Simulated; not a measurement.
Diamond-structure Ge

Computed with PBE (plane waves, PAW).

Settings: plane-wave cutoff 500 eV, 12×12×1 k mesh (along the axes of the cell as run), Fermi–Dirac smearing 0.05 eV, scalar-relativistic PAW data made under PBE.

Cell: relaxed at this level.

| Item | Value |
|---|---|
| surface energy of the (100) face | 1.41 J/m² |
| work function of the (100) face | 5.05 eV |

The slab of 12 atoms is relaxed and unreconstructed.

Cost on a shared machine: very roughly 20 core-minutes.
